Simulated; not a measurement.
Input:

Input:
```yaml
crystal:
  periodic: [false, false, false]
  atoms:
    - {symbol: C, position_ang: [-0.03415619, 1.19399997, -0.12080902]}
    - {symbol: S, position_ang: [-0.02347166, -0.61225806, 0.14914978]}
    - {symbol: H, position_ang: [1.25486952, -0.89535581, -0.19243828]}
    - {symbol: H, position_ang: [-1.07686297, 1.49906130, -0.05446919]}
    - {symbol: H, position_ang: [0.53441517, 1.62178100, 0.70286010]}
    - {symbol: H, position_ang: [0.40044527, 1.43812083, -1.08501611]}
    - {symbol: H, position_ang: [-0.53238339, -1.03147827, -1.03247883]}
basis:
  gaussian:
    orbitals: 6-31G*
hamiltonian:
  xc: {name: PBE0}
total_charge: 1
```

### Question
What final total energy does it print?

### Answer
-438.78640 Eh (PBE0/6-31G*).

It need not be the lowest isomer of its formula.
